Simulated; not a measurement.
Consider the formal exchange of groups at a C–O bond: `COC(=O)CC=O` + CH₄ → `CC(=O)CC=O` + CH₃OH.

Computed with an electronic-structure code on PBE0-D4/def2-TZVP structures; ΔE is electronic, products minus reactants. CCSD(T)/CBS is the MP2 limit (def2-TZVPP, def2-QZVPP) plus CCSD(T) − MP2 in def2-TZVPP, frozen cores. This one scheme is used for every species. Functionals use def2-TZVPP. One conformer a species, not always the lowest.

```json
{"level": "PBE0-D4", "ΔE (kJ/mol)": "67.4", "difference from CCSD(T)/CBS": "4.8"}
{"level": "CAM-B3LYP-D4", "ΔE (kJ/mol)": "72.0", "difference from CCSD(T)/CBS": "9.4"}
{"level": "PBE-QIDH", "ΔE (kJ/mol)": "68.1", "difference from CCSD(T)/CBS": "5.5"}
{"level": "PBE", "ΔE (kJ/mol)": "68.1", "difference from CCSD(T)/CBS": "5.5"}
{"level": "revPBE", "ΔE (kJ/mol)": "64.5", "difference from CCSD(T)/CBS": "1.9"}
{"level": "r2SCAN", "ΔE (kJ/mol)": "74.1", "difference from CCSD(T)/CBS": "11.5"}
{"level": "r2SCAN0", "ΔE (kJ/mol)": "71.4", "difference from CCSD(T)/CBS": "8.8"}
{"level": "BHLYP", "ΔE (kJ/mol)": "68.2", "difference from CCSD(T)/CBS": "5.6"}
{"level": "LC-ωPBE", "ΔE (kJ/mol)": "68.6", "difference from CCSD(T)/CBS": "6.0"}
{"level": "RPA@PBE/def2-TZVPP", "ΔE (kJ/mol)": "67.6", "difference from CCSD(T)/CBS": "5.0"}
{"level": "MP2/def2-SVP", "ΔE (kJ/mol)": "82.0", "difference from CCSD(T)/CBS": "19.4"}
{"level": "CCSD(T)/def2-SVP", "ΔE (kJ/mol)": "80.3", "difference from CCSD(T)/CBS": "17.7"}
{"level": "HF/def2-TZVPP", "ΔE (kJ/mol)": "67.3", "difference from CCSD(T)/CBS": "4.7"}
{"level": "SCS-MP2/def2-TZVPP", "ΔE (kJ/mol)": "65.4", "difference from CCSD(T)/CBS": "2.8"}
{"level": "HF/def2-QZVPP", "ΔE (kJ/mol)": "66.4", "difference from CCSD(T)/CBS": "3.8"}
{"level": "HF/CBS(def2)", "ΔE (kJ/mol)": "66.2", "difference from CCSD(T)/CBS": "3.6"}
{"level": "CCSD(T)/CBS", "ΔE (kJ/mol)": "62.6", "difference from CCSD(T)/CBS": "0"}
```

Largest T1 diagnostic among the species: 0.015.

At CCSD(T), def2-SVP lies +17.7 kJ/mol from the extrapolated value and def2-TZVPP +3.8 kJ/mol. Leaving LDA and LC-ωPBE aside and taking each functional with its dispersion term where it has one, the values, not all of them listed here, spread over 7.5 kJ/mol, from revPBE-D4 to r2SCAN-D4. LDA lies +9.9 kJ/mol from PBE without D4.

CCSD(T)/CBS has its own doubt, a few kJ/mol and more with outer-core shells, so smaller differences from it don't rank the levels.

Wall times of runs on species here (5 to 13 atoms): revPBE-D4/def2-TZVPP single point (4 runs), 0.25 to 3.1 s each on 2 to 4 threads; PBE-D4/def2-TZVPP single point (4 runs), 0.3 to 4 s each on 2 to 4 threads; B3LYP-D4/def2-TZVPP single point (4 runs), 0.4 to 8 s each on 2 to 4 threads; LC-wPBE/def2-TZVPP single point (2 runs), 1.5 to 4.1 s each on 4 threads; CCSD(T)/def2-TZVPP single point (4 runs), 0.55 s to 31 min each on 2 to 4 threads; PBE0-D4/def2-TZVP vibrational analysis (4 runs), 1.7 s to 5.3 min each on 2 to 4 threads. They ran on Arm Neoverse V1 or Intel Xeon 6975P-C (where recorded). Some hosts were shared with other jobs. The program was a development build.
